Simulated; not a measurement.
We consider cubic perovskite KNbO3 (cubic high-temperature phase), described by LDA (PAW).

Settings: plane-wave cutoff 520 eV, 6×6×6 k mesh, no spin polarisation, scalar-relativistic PAW data made under PBE.

Cell (relaxed at this level):

KNbO$_{3}$ is taken in the cubic space group Pm-3m (No. 221), the cubic perovskite structure, Pearson symbol cP5. Lattice parameters: a = b = c = 3.9536 Å, α = β = γ = 90.00°. K on 1a is surrounded by 12 O at 2.796 Å (cuboctahedral). Nb on 1b has 6 O at 1.977 Å (octahedral). O on 3c is surrounded by 2 Nb at 1.977 Å and 4 K at 2.796 Å (octahedral). (Neighbours: up to the widest gap in distance over summed covalent radii, below 1.35, at either atom; cation-cation and far metal-metal contacts left out.)

Problem. What does this level give for the polycrystal shear modulus (Hill average), Voigt–Reuss–Hill bulk modulus, elastic constant C11, elastic constant C12 and elastic constant C44?

Solution. 
* **polycrystal shear modulus (Hill average)**: 125 GPa
* **Voigt–Reuss–Hill bulk modulus**: 205 GPa
* **elastic constant C11**: 453 GPa
* **elastic constant C12**: 81.2 GPa
* **elastic constant C44**: 95.6 GPa

Note: the relaxation could not lower the start's symmetry, so the cell can be a saddle point above a distorted one.

Elastic constants are with the ions relaxed.

Computing time: very roughly 29 core-seconds.
